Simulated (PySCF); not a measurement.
Species: C2H3Cl2 (doublet state).
Structure used (PBE0-D3(BJ)/def2-SVP), in Å, numbered top down from 1:
```xyz
7
C2H3Cl2 angstrom
C      0.9253   -0.1313   -0.0109
C     -0.5116    0.0883    0.1652
Cl    -1.4448   -0.9648   -0.9822
Cl    -0.9473    1.7958   -0.0930
H      1.4313    0.3177   -0.8678
H      1.4265   -0.9067    0.5722
H     -0.8727   -0.1891    1.1622
```

The hyperfine couplings belong to this conformer and change with its torsions.

As a line formula: `[CH2]C(Cl)Cl` [radical].

Computed, not measured: UKS B3LYP, IGLO-III on C Cl, pcH-1 on H, non-relativistic, mean-field spin-orbit, GIAO in PySCF 2.14.0. Isolated species at its PBE0-D3(BJ)/def2-SVP geometry, gas phase. The SCF solution wasn't tested for stability.

**Question.** Give the principal g shifts and their parts.

**Answer.** 
```
                    Δg (ppm)      1     2     3
relativistic mass correction   -173  -173  -173
            gauge correction     25    27    13
   orbital Zeeman/spin–orbit  -4471   355   418
                       total  -4619   210   258
```

So g = 1.99770, 2.00253, 2.00258 and g_iso = 2.00094; the tensor is close to axial: the two nearest values differ by under 1 % of g3 − g1. 

**Question.** What are the electron Larmor frequencies g μB B/h along the three axes at 1200 mT?

**Answer.** 33.5524, 33.6335, 33.6343 GHz for g1, g2 and g3, a range of 81.9 MHz.

**Question.** What effective moment and Curie constant follow for a powder?

**Answer.** With the mean of g² = 4.0037 and S(S+1) = 0.75: μ_eff = √(⟨g²⟩S(S+1)) = 1.733 μB and χT = 0.12505·⟨g²⟩·S(S+1) = 0.375 cm³ K/mol (cgs; spin-Hamiltonian part alone).

**Question.** In a frozen sample, at which fields do the three g values resonate at 9.5, 34, 94 and 263 GHz (hyperfine left aside), and which band first spreads them over more than twice a line width of 0.5 mT?

**Answer.** 
```json
{"band": "X", "GHz": "9.5", "B(g3) mT": "338.94", "B(g2) mT": "338.95", "B(g1) mT": "339.77", "spread mT": "0.83"}
{"band": "Q", "GHz": "34.0", "B(g3) mT": "1213.05", "B(g2) mT": "1213.08", "B(g1) mT": "1216.01", "spread mT": "2.96"}
{"band": "W", "GHz": "94.0", "B(g3) mT": "3353.72", "B(g2) mT": "3353.80", "B(g1) mT": "3361.91", "spread mT": "8.19"}
{"band": "J", "GHz": "263.0", "B(g3) mT": "9383.28", "B(g2) mT": "9383.51", "B(g1) mT": "9406.19", "spread mT": "22.91"}
```

The spread grows in proportion to the frequency. Q band is the first where it exceeds 1.0 mT.

Largest spin populations (Mulliken): C1 (+1.02), Cl3 (+0.10) and C2 (-0.06). C1 is the only atom above +0.15. The angles at C1 add up to 358.6°, so it is planar; its axial dipolar tensor and the negative couplings of its protons fit spin in a p orbital normal to that plane.

The HOMO–LUMO gaps are 6.43 eV among the α and 5.39 eV among the β orbitals.

On an Arm Neoverse V2 with one thread, shared host, this took 19 s wall.
